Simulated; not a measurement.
# BNHS (doublet): inputs that go wrong at angle N2–B1–H4 = 105.9°

2 inputs are run for BNHS (doublet) as typed; the log has to tell whether the result can be used and what must change.

Program: an electronic-structure code, Gaussian basis. Level of theory: the settings change from run to run. These are calculated values, not measurements.

12 further runs of the same task are left out: 1 for a mislabelled method, 9 that didn't finish, 2 set aside as unsound or not needed.

## (1) The system

The geometry derives from a PBE0/def2-TZVP stationary point (not a proven minimum). One angle is set to the value named; bond lengths are kept.

4 atoms, charge 0, spin multiplicity 2.

Atoms are counted from 1 here; the program's logs count them from 0.

Bond lengths: B1–N2 1.256 Å, B1–H4 1.170 Å, N2–S3 1.585 Å. Angles: N2–B1–H4 105.9°, B1–N2–S3 180.0°.

## (2) Attempt 1

Input file in.yaml:

```yaml
crystal:
  periodic: [false, false, false]
  atoms:
    - {symbol: B, position_ang: [-1.143404, 0.000000, 1.482086]}
    - {symbol: N, position_ang: [-0.386830, 0.000000, 0.479899]}
    - {symbol: S, position_ang: [0.568271, 0.000000, -0.785265]}
    - {symbol: H, position_ang: [-0.438586, 0.000000, 2.415715]}
basis:
  gaussian: {orbitals: 6-31G}
magnetization: {spin_polarized: false, initial_magnetization: 2}
hamiltonian: {xc: {name: r2SCAN}}
correlation: {method: ccsdt_q, electrons: outside_noble_gas}
```

Launch:

```console
$ dft run in.yaml --threads 1 --pin off --events-out ev --progress --plain --max-ram 2393MiB
```

Output:

```text
Error: a molecule whose nuclei and cores have a total charge of 29 cannot have a net charge of 0 together with 2 unpaired electrons
```

It took 0.03 s on 1 thread of Arm Neoverse N1, shared host.

What is wrong: The run was refused. The number of unpaired electrons doesn't fit the electron count. To mend it, make charge and initial_magnetization agree.

## (3) Attempt 2

Input file in.yaml:

```yaml
crystal:
  periodic: [false, false, false]
  atoms:
    - {symbol: B, position_ang: [-1.143404, 0.000000, 1.482086]}
    - {symbol: N, position_ang: [-0.386830, 0.000000, 0.479899]}
    - {symbol: S, position_ang: [0.568271, 0.000000, -0.785265]}
    - {symbol: H, position_ang: [-0.438586, 0.000000, 2.415715]}
basis:
  gaussian: {orbitals: STO-3G, fitting: {mean_field: def2-universal-jkfit}, point_charges: [{charge: -1.00, position_ang: [3.251, -0.421, -0.783]}]}
magnetization: {spin_polarized: false, initial_magnetization: 1}
correlation: {method: fic_mrcisd_q, electrons: valence, active_space: {window: {electrons: 3, orbitals: 3}, states: [{multiplicity: 2, weights: []}]}}
accuracy: high
```

Launched as before.

Output:

```text
Error: set 0 has no weights, but each of its states needs one positive weight
```

Run time: 0.03 s. Hardware: 1 thread of Arm Neoverse N1, shared host.

**Diagnosis.** The run was refused. The list of states asked for (weights, spin or count) can't be met. Cure: mend what the message names.

## (4) How the runs ended

| attempt | level | ended | cause | time |
| --- | --- | --- | --- | --- |
| 1 | CCSDT(Q)/6-31G | refused | the number of unpaired electrons doesn't fit the electron count | 0.03 s |
| 2 | MRCISD+Q(3,3)/STO-3G | refused | the list of states asked for (weights, spin or count) can't be met | 0.03 s |

2 refused.
